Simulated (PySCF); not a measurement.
Gas-phase reaction: Al(CH3)3 + 4 HF ⇌ Al(CH3)2F + CHF3 + 6 H

Energies from PySCF, thermal terms from the rigid-rotor harmonic-oscillator model, ideal gas at 1 bar. † marks an energy on the PBE0/def2-TZVP geometry and frequencies. MP2 and CCSD(T) freeze the core. Open shells (unrestricted): H (multiplicity 2); the rest are closed-shell singlets. B3LYP is the form with VWN-RPA correlation. Al(CH3)2F: computed as isolated molecules; such fragments, hydroxides, amides, oligomers or adducts are transient or little studied in the gas. MP2 isn't extrapolated to the basis-set limit. CCSD(T) isn't extrapolated to the basis-set limit.

| level | ΔH°(298 K), kJ |
|---|---|
| B3LYP/def2-TZVP† | [?] |
| BLYP/def2-TZVP† | 1231 |
| CCSD(T)/def2-SVP† | 1158 |
| M06-2X/def2-TZVP† | [?] |
| MP2/def2-TZVPP† | 1233 |
| r2SCAN/def2-TZVP† | [?] |

### Question
What belongs in the gaps?

### Answer

- B3LYP/def2-TZVP†, ΔH°(298 K), kJ: 1254
- M06-2X/def2-TZVP†, ΔH°(298 K), kJ: 1230
- r2SCAN/def2-TZVP†, ΔH°(298 K), kJ: 1208
